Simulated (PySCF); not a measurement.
Species: 1-chloro-1-fluoroethylene, C2H2ClF.
Bonds: C1–C2 (double), C2–F3, C2–Cl4. Hydrogens: H5, H6 on C1.

Level: wB97X-D/pcSseg-2 in PySCF, non-relativistic, on one gas-phase PBE0-D3(BJ)/def2-TZVP geometry that isn't relaxed in the solvent. The solvent is an IEF-PCM continuum (Bondi radii, 1.10 Å for H, scaled by 1.2). Specific hydrogen bonds and non-electrostatic terms are outside this model.

Gas phase at wB97X-D/pcSseg-2: HOMO -9.56 eV, LUMO 1.65 eV, dipole 1.33 D.

Task: What does the continuum do to the energy, the frontier levels and the dipole at wB97X-D/pcSseg-2 in chloroform?

Result: 
```csv
solvent,ε,E(solvent) − E(gas) (kJ/mol),polarisation term (kJ/mol),distortion of the solute (kJ/mol),HOMO (eV),LUMO (eV),dipole (D)
chloroform,4.711,-5.04,-5.55,0.51,-9.47,1.77,1.62
```

The first energy column is the sum of the next two and covers electrostatics alone.

Task: Which radius a makes the point-dipole formula ΔE = −[(ε − 1)/(2ε + 1)]·μ²/a³ give the value in chloroform, with the gas-phase dipole?

Result: μ = 0.522 au and |ΔE| = 0.00192 Eh give a = 1.96 Å; the farthest nucleus lies 2.05 Å from the centroid of the nuclei, so such a sphere wouldn't even hold the nuclei. The formula assumes a rigid point dipole at the centre of a sphere.

Note: wB97X-D ran without an empirical dispersion term, which enters the total energy and its gradient alone.

Run times: of two timed runs behind this (wB97X-D/pcSseg-2 NMR shielding; inputs of 6 atoms), the shorter took 11 s of wall time and the longer 12 s, on one thread of Arm Neoverse V1. The hosts were shared with other jobs.
